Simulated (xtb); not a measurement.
xtb input:

```bash
xtb mol.xyz --gfn 1 --sp --chrg 0 --uhf 2
```
mol.xyz:
```
4

C     -0.55287434     0.11927273    -0.19018522
O      0.68316887    -0.14339306     0.12043022
H     -1.25806185    -0.68732560     0.05739851
H     -0.89004310     1.11883370     0.12027106
```

**Question.** Which total energy does the run end on?

**Answer.** -7.69500 Eh (GFN1-xTB).
